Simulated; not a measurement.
One change: `C/C(F)=C\F` becomes `CC(C)=CF`.

PBE0-D4/def2-TZVP geometries, multiplicity 1.

| property | `C/C(F)=C\F` |
| --- | --- |
| HOMO–LUMO gap (B3LYP/def2-TZVPP) / eV | 7.21 |
| LUMO energy (ωB97M-V/def2-TZVPP) / eV | 2.71 |
| HOMO–LUMO gap (PBE0/def2-TZVPP) / eV | 7.70 |
| LUMO energy (PBE0/def2-TZVPP) / eV | 0.56 |
| size of the dipole moment (ωB97M-V/def2-TZVPP) / D | 0.70 |
| HOMO–LUMO gap (ωB97M-V/def2-TZVPP) / eV | 12.11 |

(1) What does the change do to each property? (Best estimate.)

Answers

(1) Computed: 
```csv
property,`CC(C)=CF`,shift
HOMO–LUMO gap (B3LYP/def2-TZVPP) / eV,7.14,-0.07
LUMO energy (ωB97M-V/def2-TZVPP) / eV,2.70,-0.01
HOMO–LUMO gap (PBE0/def2-TZVPP) / eV,7.61,-0.09
LUMO energy (PBE0/def2-TZVPP) / eV,0.73,0.17
size of the dipole moment (ωB97M-V/def2-TZVPP) / D,1.62,0.92
HOMO–LUMO gap (ωB97M-V/def2-TZVPP) / eV,11.82,-0.29
```

With PBE0 the HOMO rises by 0.25 eV and the LUMO rises by 0.17 eV, so the gap narrows by about 0.08 eV. PBE moves the HOMO by 0.14 eV and ωB97M-V by 0.28 eV. Dipoles are sizes alone; their direction can turn.

B3LYP here is the variant with VWN-RPA as its local correlation; programs differ in this.

Positive LUMOs are unbound, so they and the gaps depend on the basis.

Wall times of runs on species here (9 to 12 atoms): PBE0-D4/def2-TZVPP single point (2 runs), 1.8 to 2.6 s each on 2 to 4 threads; PBE0-D4/def2-TZVP vibrational analysis, 1.8 min on 2 threads. The processor was Intel Xeon Platinum 8488C (where recorded). Some hosts were shared with other jobs. The program was a development build.
